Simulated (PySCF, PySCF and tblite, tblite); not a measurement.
# 3-pentanone (C₅H₁₀O): conformers and averaged spectra, part 3 of 3

PySCF and tblite. Atoms count from 0. The steps go on from the part before.

## (16) Couplings, conformer 3: B3LYP/pcSseg-1+pcJ-1

What the job is given:

```
{"job": {"xc": "B3LYP", "basis": {"default": "pcSseg-1", "H": "pcJ-1"}, "nuclei": ["H", "F", "P", "Si", "B"], "kind": "j"}, "charge": 0, "multiplicity": 1}
C      1.621694     0.661580    -0.747733
C      1.252658    -0.088782     0.527436
C      0.167441    -1.133656     0.346915
O      0.342043    -2.279645     0.688696
C     -1.142916    -0.695146    -0.280504
C     -1.792312     0.513636     0.383799
H      0.780775     1.252249    -1.141558
H      2.452130     1.357967    -0.560897
H      1.943362    -0.032932    -1.539122
H      0.908755     0.627369     1.294791
H      2.122650    -0.615121     0.945212
H     -0.947040    -0.474291    -1.345223
H     -1.807322    -1.570678    -0.252249
H     -1.972834     0.331352     1.454539
H     -2.763593     0.735629    -0.081824
H     -1.173089     1.419412     0.297454
```

The log of the run:

```text
coarse grid: 12720 points
cycle   1  E = -271.5568555978  dE =  4.937e-01  |g| = 8.692e-01  |ddm| = 2.952e+00
cycle   2  E = -271.1044786554  dE =  4.524e-01  |g| = 1.749e+00  |ddm| = 2.989e+00
cycle   3  E = -271.6981873865  dE = -5.937e-01  |g| = 2.387e-01  |ddm| = 2.421e+00
cycle   4  E = -271.7109340358  dE = -1.275e-02  |g| = 6.917e-02  |ddm| = 2.298e-01
cycle   5  E = -271.7120310215  dE = -1.097e-03  |g| = 1.081e-02  |ddm| = 5.986e-02
cycle   6  E = -271.7120537017  dE = -2.268e-05  |g| = 4.128e-03  |ddm| = 1.136e-02
cycle   7  E = -271.7120574149  dE = -3.713e-06  |g| = 8.474e-04  |ddm| = 5.529e-03
final grid: 120968 points
cycle   8  E = -271.7717874973  dE = -4.594e-05  |g| = 7.815e-03  |ddm| = 2.556e-02
cycle   9  E = -271.7717595876  dE =  2.791e-05  |g| = 1.409e-02  |ddm| = 1.560e-02
cycle  10  E = -271.7718001342  dE = -4.055e-05  |g| = 2.496e-03  |ddm| = 1.205e-02
cycle  11  E = -271.7718013223  dE = -1.188e-06  |g| = 2.088e-04  |ddm| = 2.074e-03
cycle  12  E = -271.7718013320  dE = -9.740e-09  |g| = 7.400e-05  |ddm| = 3.118e-04
cycle  13  E = -271.7718013333  dE = -1.272e-09  |g| = 1.985e-05  |ddm| = 1.004e-04
cycle  14  E = -271.7718013334  dE = -9.197e-11  |g| = 3.326e-06  |ddm| = 2.173e-05
converged SCF energy = -271.7718013334

Indirect spin-spin couplings (Hz)
  i      j    bonds     total        FC       PSO       DSO        SD
  6 H    7 H    2    -14.979   -14.861     2.305    -2.423         -
  6 H    8 H    2    -13.585   -13.471     2.227    -2.340         -
  6 H    9 H    3      5.052     5.129     0.220    -0.297         -
  6 H   10 H    3     17.521    17.893     2.327    -2.699         -
  6 H   11 H    5      0.343     0.012    -1.816     2.147         -
  6 H   12 H    5     -0.156    -0.021     0.894    -1.028         -
  6 H   15 H    6      0.183    -0.228    -2.125     2.536         -
  7 H    8 H    2    -14.764   -14.610     2.364    -2.517         -
  7 H    9 H    3      5.018     5.129     0.366    -0.476         -
  7 H   10 H    3      4.488     4.598     0.301    -0.411         -
  7 H   11 H    5      0.597     0.721     0.821    -0.945         -
  7 H   12 H    5     -0.340    -0.127     1.279    -1.492         -
  7 H   14 H    6     -0.166    -0.020     0.824    -0.970         -
  8 H    9 H    3     17.552    17.932     2.336    -2.716         -
  8 H   10 H    3      3.783     3.903     0.432    -0.552         -
  8 H   12 H    5     -0.157    -0.020     0.737    -0.875         -
  9 H   10 H    2    -15.585   -15.601     1.905    -1.888         -
  9 H   11 H    4     -0.643    -0.455     0.809    -0.997         -
  9 H   12 H    4     -0.522    -0.283     1.238    -1.477         -
  9 H   14 H    5      0.580     0.703     0.824    -0.947         -
  9 H   15 H    5      0.329    -0.005    -1.827     2.161         -
 10 H   11 H    4     -0.533    -0.292     1.251    -1.492         -
 10 H   12 H    4      0.920     1.201     1.470    -1.751         -
 10 H   13 H    5     -0.157    -0.022     0.724    -0.859         -
 10 H   14 H    5     -0.332    -0.120     1.279    -1.492         -
 10 H   15 H    5     -0.154    -0.020     0.895    -1.029         -
 11 H   12 H    2    -15.920   -15.939     1.897    -1.878         -
 11 H   13 H    3     17.575    17.955     2.336    -2.716         -
 11 H   14 H    3      4.958     5.069     0.368    -0.480         -
 11 H   15 H    3      5.117     5.194     0.215    -0.292         -
 12 H   13 H    3      3.727     3.850     0.440    -0.562         -
 12 H   14 H    3      4.498     4.607     0.297    -0.406         -
 12 H   15 H    3     17.539    17.911     2.326    -2.698         -
 13 H   14 H    2    -14.797   -14.645     2.362    -2.514         -
 13 H   15 H    2    -13.556   -13.443     2.228    -2.340         -
 14 H   15 H    2    -15.009   -14.891     2.304    -2.421         -
```

It took 33 s on 1 thread of Arm Neoverse V1, shared host; peak memory 0.93 GiB.

Key values: HOMO -6.76 eV, LUMO -0.59 eV; dipole 3.05 D.

## (17) Excited states, conformer 1: wB97X-D/def2-SVPD in chloroform

What the job is given:

```
{"job": {"xc": "wB97X-D", "basis": "def2-SVPD", "nstates": 8, "ntriplets": 0, "solvent": "chloroform", "kind": "uv"}, "charge": 0, "multiplicity": 1}
C     -2.454650    -0.382083     0.605271
C     -1.336232    -0.207194    -0.402068
C      0.000601     0.122980     0.229934
O      0.154950     0.117501     1.428408
C      1.133990     0.459623    -0.718009
C      2.476428     0.601195    -0.029810
H     -2.200584    -1.162769     1.336921
H     -2.622429     0.545839     1.171981
H     -3.396260    -0.659590     0.108972
H     -1.570350     0.576610    -1.144406
H     -1.189912    -1.125555    -1.000600
H      1.158727    -0.306639    -1.513048
H      0.850584     1.393946    -1.237405
H      2.430555     1.365165     0.759689
H      3.262058     0.883707    -0.746082
H      2.771866    -0.341785     0.453648
```

The log of the run:

```text
coarse grid: 12720 points
cycle   1  E = -271.3432317870  dE =  6.838e-01  |g| = 7.772e-01  |ddm| = 5.207e+00
cycle   2  E = -271.2245083655  dE =  1.187e-01  |g| = 1.162e+00  |ddm| = 2.257e+00
cycle   3  E = -271.4692725584  dE = -2.448e-01  |g| = 5.164e-02  |ddm| = 1.519e+00
cycle   4  E = -271.4699103979  dE = -6.378e-04  |g| = 2.855e-02  |ddm| = 1.403e-01
cycle   5  E = -271.4701138792  dE = -2.035e-04  |g| = 4.975e-03  |ddm| = 6.853e-02
cycle   6  E = -271.4701227880  dE = -8.909e-06  |g| = 1.433e-03  |ddm| = 2.047e-02
final grid: 120968 points
cycle   7  E = -271.5185447007  dE = -9.935e-05  |g| = 4.096e-03  |ddm| = 1.611e-01
cycle   8  E = -271.5185480800  dE = -3.379e-06  |g| = 2.793e-03  |ddm| = 2.088e-02
cycle   9  E = -271.5185499164  dE = -1.836e-06  |g| = 6.116e-04  |ddm| = 5.138e-03
cycle  10  E = -271.5185499898  dE = -7.341e-08  |g| = 4.467e-04  |ddm| = 2.396e-03
cycle  11  E = -271.5185500320  dE = -4.212e-08  |g| = 6.303e-05  |ddm| = 5.435e-04
cycle  12  E = -271.5185500337  dE = -1.731e-09  |g| = 1.592e-05  |ddm| = 2.644e-04
cycle  13  E = -271.5185500338  dE = -1.071e-10  |g| = 5.277e-06  |ddm| = 6.078e-05
converged SCF energy = -271.5185500338

Static polarisability (au): isotropic 78.438, principal 66.501 82.371 86.441

Singlet excitations
state   eV       nm        f      main configurations
  1   4.6720    265.4   0.00001   H->L 0.97
  2   7.3259    169.2   0.01845   H->L+1 0.91
  3   8.2598    150.1   0.00732   H->L+3 0.61, H-1->L 0.32
  4   8.3597    148.3   0.07143   H-1->L 0.63, H->L+3 0.29
  5   8.3902    147.8   0.00369   H-3->L 0.90
  6   8.4897    146.0   0.10211   H-2->L 0.48, H->L+2 0.46
  7   8.5265    145.4   0.01140   H-4->L 0.84
  8   8.7372    141.9   0.02652   H->L+5 0.50, H-2->L 0.17, H->L+2 0.16
```

It took 37 s on 1 thread of Arm Neoverse V1, shared host; peak memory 0.95 GiB.

In short: HOMO -9.22 eV, LUMO 1.52 eV; dipole 3.69 D; S1 4.67 eV.

## (18) Excited states, conformer 2: wB97X-D/def2-SVPD in chloroform

What the job is given:

```
{"job": {"xc": "wB97X-D", "basis": "def2-SVPD", "nstates": 8, "ntriplets": 0, "solvent": "chloroform", "kind": "uv"}, "charge": 0, "multiplicity": 1}
C      2.224074     0.280194    -0.218687
C      0.997296     0.394868     0.684903
C      0.040267    -0.752119     0.424377
O      0.139607    -1.798036     1.020769
C     -1.030506    -0.532546    -0.625130
C     -2.228122     0.220007    -0.047553
H      2.935603     1.095175    -0.021248
H      2.741815    -0.674796    -0.044670
H      1.951152     0.326926    -1.284729
H      0.494359     1.361491     0.519439
H      1.301889     0.338644     1.740482
H     -0.607358     0.032040    -1.472963
H     -1.343037    -1.522034    -0.989445
H     -3.004580     0.365061    -0.812798
H     -1.944251     1.215001     0.329409
H     -2.675807    -0.340932     0.786434
```

The log of the run:

```text
coarse grid: 12720 points
cycle   1  E = -271.3431866648  dE =  6.582e-01  |g| = 7.728e-01  |ddm| = 4.884e+00
cycle   2  E = -271.2233990298  dE =  1.198e-01  |g| = 1.162e+00  |ddm| = 1.746e+00
cycle   3  E = -271.4668646848  dE = -2.435e-01  |g| = 5.253e-02  |ddm| = 1.057e+00
cycle   4  E = -271.4675133282  dE = -6.486e-04  |g| = 3.006e-02  |ddm| = 1.330e-01
cycle   5  E = -271.4677374608  dE = -2.241e-04  |g| = 5.196e-03  |ddm| = 5.461e-02
cycle   6  E = -271.4677467399  dE = -9.279e-06  |g| = 1.491e-03  |ddm| = 1.747e-02
final grid: 120968 points
cycle   7  E = -271.5146685001  dE = -1.170e-04  |g| = 3.837e-03  |ddm| = 1.452e-01
cycle   8  E = -271.5146718750  dE = -3.375e-06  |g| = 2.358e-03  |ddm| = 1.942e-02
cycle   9  E = -271.5146731077  dE = -1.233e-06  |g| = 8.223e-04  |ddm| = 4.235e-03
cycle  10  E = -271.5146732364  dE = -1.287e-07  |g| = 4.510e-04  |ddm| = 1.861e-03
cycle  11  E = -271.5146732804  dE = -4.398e-08  |g| = 6.573e-05  |ddm| = 5.673e-04
cycle  12  E = -271.5146732828  dE = -2.383e-09  |g| = 1.509e-05  |ddm| = 2.240e-04
cycle  13  E = -271.5146732829  dE = -1.461e-10  |g| = 6.080e-06  |ddm| = 5.880e-05
converged SCF energy = -271.5146732829

Static polarisability (au): isotropic 78.739, principal 70.718 81.396 84.103

Singlet excitations
state   eV       nm        f      main configurations
  1   4.4531    278.4   0.00016   H->L 0.96
  2   7.4619    166.2   0.03445   H->L+1 0.80, H->L+3 0.16
  3   7.8183    158.6   0.00025   H-1->L 0.87
  4   8.1125    152.8   0.00130   H-2->L 0.88
  5   8.3048    149.3   0.00020   H->L+2 0.83, H->L+4 0.08
  6   8.4322    147.0   0.04492   H->L+3 0.69, H->L+1 0.13
  7   8.4357    147.0   0.20539   H-3->L 0.46, H->L+4 0.28, H->L+3 0.09
  8   8.7651    141.5   0.01259   H->L+4 0.41, H-3->L 0.33, H-5->L 0.12
```

Run time: 46 s. Hardware: 1 thread of Arm Neoverse V1, shared host; peak memory 0.96 GiB.

Key values: HOMO -9.14 eV, LUMO 1.29 eV; dipole 3.87 D; S1 4.45 eV.

## (19) Excited states, conformer 3: wB97X-D/def2-SVPD in chloroform

What the job is given:

```
{"job": {"xc": "wB97X-D", "basis": "def2-SVPD", "nstates": 8, "ntriplets": 0, "solvent": "chloroform", "kind": "uv"}, "charge": 0, "multiplicity": 1}
C      1.621694     0.661580    -0.747733
C      1.252658    -0.088782     0.527436
C      0.167441    -1.133656     0.346915
O      0.342043    -2.279645     0.688696
C     -1.142916    -0.695146    -0.280504
C     -1.792312     0.513636     0.383799
H      0.780775     1.252249    -1.141558
H      2.452130     1.357967    -0.560897
H      1.943362    -0.032932    -1.539122
H      0.908755     0.627369     1.294791
H      2.122650    -0.615121     0.945212
H     -0.947040    -0.474291    -1.345223
H     -1.807322    -1.570678    -0.252249
H     -1.972834     0.331352     1.454539
H     -2.763593     0.735629    -0.081824
H     -1.173089     1.419412     0.297454
```

The log of the run:

```text
coarse grid: 12720 points
cycle   1  E = -271.3415963059  dE =  6.671e-01  |g| = 7.743e-01  |ddm| = 4.999e+00
cycle   2  E = -271.2228435059  dE =  1.188e-01  |g| = 1.161e+00  |ddm| = 1.947e+00
cycle   3  E = -271.4658740913  dE = -2.430e-01  |g| = 5.427e-02  |ddm| = 1.166e+00
cycle   4  E = -271.4665526182  dE = -6.785e-04  |g| = 3.108e-02  |ddm| = 1.320e-01
cycle   5  E = -271.4667936932  dE = -2.411e-04  |g| = 5.213e-03  |ddm| = 5.931e-02
cycle   6  E = -271.4668031373  dE = -9.444e-06  |g| = 1.473e-03  |ddm| = 1.792e-02
final grid: 120968 points
cycle   7  E = -271.5147196661  dE = -1.117e-04  |g| = 4.211e-03  |ddm| = 1.595e-01
cycle   8  E = -271.5147231833  dE = -3.517e-06  |g| = 2.825e-03  |ddm| = 2.262e-02
cycle   9  E = -271.5147249987  dE = -1.815e-06  |g| = 7.234e-04  |ddm| = 4.666e-03
cycle  10  E = -271.5147250954  dE = -9.673e-08  |g| = 4.624e-04  |ddm| = 2.273e-03
cycle  11  E = -271.5147251410  dE = -4.561e-08  |g| = 7.103e-05  |ddm| = 6.129e-04
cycle  12  E = -271.5147251432  dE = -2.201e-09  |g| = 1.550e-05  |ddm| = 2.454e-04
cycle  13  E = -271.5147251434  dE = -1.728e-10  |g| = 5.041e-06  |ddm| = 7.073e-05
converged SCF energy = -271.5147251434

Static polarisability (au): isotropic 78.603, principal 69.616 80.747 85.445

Singlet excitations
state   eV       nm        f      main configurations
  1   4.4830    276.6   0.00017   H->L 0.96
  2   7.4521    166.4   0.03761   H->L+1 0.66, H->L+2 0.30
  3   7.8847    157.2   0.00332   H-1->L 0.69, H-3->L 0.16
  4   8.2185    150.9   0.00566   H-2->L 0.63, H-3->L 0.19
  5   8.2881    149.6   0.02413   H->L+2 0.54, H->L+1 0.27
  6   8.3604    148.3   0.07443   H->L+3 0.37, H->L+4 0.35, H-3->L 0.13
  7   8.4445    146.8   0.17483   H->L+3 0.36, H-3->L 0.24, H->L+7 0.14
  8   8.6473    143.4   0.00645   H->L+4 0.47, H-3->L 0.16, H-1->L 0.11
```

Wall time 50 s (1 thread of Arm Neoverse V1, shared host); peak memory 0.95 GiB.

Key values: HOMO -9.13 eV, LUMO 1.36 eV; dipole 4.04 D; S1 4.48 eV.

## (20) Averages: properties at WP04/pcSseg-1 in chloroform

What the job is given:

```
{"job": {"study": "conf", "smiles": "CCC(=O)CC", "search": {"seed": 8736, "n_embed": 90, "ff_keep": 18, "window": 3.0, "nmax": 8, "temps": [220, 260, 298.15, 340, 380], "t_ref": 298.15, "order": 0.0005, "geom": true}, "level": {"nmr": {"xc": "WP04", "basis": "pcSseg-1", "solvent": "chloroform"}, "sp": {"xc": "B3LYP", "basis": "def2-TZVP", "solvent": "chloroform"}, "j": {"xc": "B3LYP", "basis": {"default": "pcSseg-1", "H": "pcJ-1"}, "nuclei": ["H", "F", "P", "Si", "B"], "top": 4}, "uv": {"xc": "wB97X-D", "basis": "def2-SVPD", "nstates": 8, "ntriplets": 0, "top": 4, "solvent": "chloroform"}}, "kind": "conf"}, "charge": 0, "multiplicity": 1}
C     -2.454650    -0.382083     0.605271
C     -1.336232    -0.207194    -0.402068
C      0.000601     0.122980     0.229934
O      0.154950     0.117501     1.428408
C      1.133990     0.459623    -0.718009
C      2.476428     0.601195    -0.029810
H     -2.200584    -1.162769     1.336921
H     -2.622429     0.545839     1.171981
H     -3.396260    -0.659590     0.108972
H     -1.570350     0.576610    -1.144406
H     -1.189912    -1.125555    -1.000600
H      1.158727    -0.306639    -1.513048
H      0.850584     1.393946    -1.237405
H      2.430555     1.365165     0.759689
H      3.262058     0.883707    -0.746082
H      2.771866    -0.341785     0.453648
```

The log of the run:

```text
conformer  sym    E(xTB)   E(DFT)   G(298.15 K)  weight  dipole/D
    1     C2      0.000    0.000    0.000   0.9661    3.514
    2     C1      0.353    1.783    2.160   0.0252    3.657
    3     C2      0.463    1.834    2.790   0.0087    3.823

mean shielding (ppm) by class
class atoms           220 K      260 K   298.15 K      340 K      380 K
  0 C  0,5          161.356    161.314    161.258    161.182    161.099
  1 C  1,4          133.447     133.44     133.43    133.417    133.402
  2 C  2            -49.106    -49.149    -49.205    -49.282    -49.366
  3 O  3           -272.693   -272.884    -273.14   -273.488   -273.865
  4 H  6,7,8         30.509     30.508     30.505     30.502     30.499
  5 H  9,10,11       29.172     29.174     29.177      29.18     29.184
```

Energies: B3LYP/def2-TZVP in chloroform with D3(BJ).

The conformers at 298 K:

```tsv
no.	group	mirror pair	ΔE xTB	ΔE DFT	ΔG	weight (%)	μ (D)	C0–C1–C2–O3 (°)	O3–C2–C4–C5 (°)	A, B, C (GHz)
1	C2	yes	0.00	0.00	0.00	96.6	3.51	6	8	8.96, 1.97, 1.68
2	C1	yes	0.35	1.78	2.16	2.5	3.66	89	98	5.31, 2.35, 1.93
3	C2	yes	0.46	1.83	2.79	0.9	3.82	126	128	3.86, 3.11, 2.02
```

Energies in kcal/mol. ΔG holds xTB vibrations and rotation, symmetry numbers and mirror pairs.

Weights (%) by temperature:

```tsv
no.	220 K	260 K	298 K	340 K	380 K
1	99.1	98.0	96.6	94.7	92.6
2	0.7	1.5	2.5	4.0	5.5
3	0.2	0.5	0.9	1.4	2.0
```

How the weights hang on the way they are made:

```tsv
scheme	1	2	3	mean μ (D)
DFT free energy	97	3	1	3.52
DFT energy, symmetry counted	87	9	4	3.54
DFT energy alone	91	5	4	3.53
xTB energy, symmetry counted	39	43	18	3.63
xTB free energy	72	21	7	3.56
lowest conformer only	100	0	0	3.51
equal weights	33	33	33	3.67
conformers found from three starts alone	100	0	0	3.51
```

Shifts against references run at the same level (13C TMS 173.1, 1H TMS 31.55, 17O H2O 324.9 ppm of shielding), by class of atoms, at 298 K:

```tsv
atoms	environment	no. 1	no. 2	no. 3	average
C2	ketone carbonyl carbon	222.2	226.5	225.1	222.3
C1, C4	sp3 CH2 α to a carbonyl	39.7	40.2	40.8	39.7
C0, C5	methyl carbon	11.7	16.0	14.6	11.9
H9, H10, H11, H12	hydrogen on an sp3 CH2 α to a carbonyl	2.38	2.20	2.21	2.37
H6, H7, H8 and 3 more	hydrogen on a methyl carbon	1.04	1.19	1.22	1.04
O3	ketone oxygen	597.4	612.4	623.1	598.0
```

Couplings (Hz, B3LYP/pcSseg-1+pcJ-1; one pair named for each class), from conformers that hold 100 % of the weight:

```tsv
pair	bonds	no. 1	no. 2	no. 3	average
H9–H10	2	-21.6	-11.3	-15.8	-21.3
H6–H7	2	-14.3	-14.3	-14.4	-14.3
H6–H9	3	8.0	8.8	8.9	8.0
H9–H12	4	1.6	0.9	-0.5	1.6
```

Effective distances for nuclear Overhauser effects, ⟨r⁻⁶⟩^(−1/6) over all pairs of two classes (Å): H6···H9 2.95.

Lowest and brightest singlet by conformer (wB97X-D/def2-SVPD in chloroform): no. 1 4.67 and 8.49 eV; no. 2 4.45 and 8.44 eV; no. 3 4.48 and 8.44 eV.

## (21) Results

The summary covers parts 1 to 3.

| quantity | value |
| --- | --- |
| conformers | 3; the first in weight is no. 1 (C2), 97 % at 298 K |
| root-mean-square dipole | 3.52 D |
| averaged 13C shifts (WP04/pcSseg-1 in chloroform) | 222.3, 39.7, 11.9 ppm |
| averaged 1H shifts (WP04/pcSseg-1 in chloroform) | 2.37, 1.04 ppm |

What this shows: Conformer 1 leads with 97 % at 298 K, and its share goes from 99 % at 220 K to 93 % at 380 K.
